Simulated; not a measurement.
Harmonic frequencies (cm⁻¹) at PBE0-D4/def2-TZVPD from the program: 751, 751, 764, 764, 764, 1644, 1644, 1644, 1726.

Q: Which molecule is it?
A. `[AlH4-]`
B. `[O-][SiH3]`
C. `O=C([O-])O`
D. `[CH3+]`

A: A.

Wall times of runs on species here: PBE0-D4/def2-TZVPD vibrational analysis (3 runs), 27 to 46 s each. They ran on 2 threads (processor not recorded). Development build of the program.
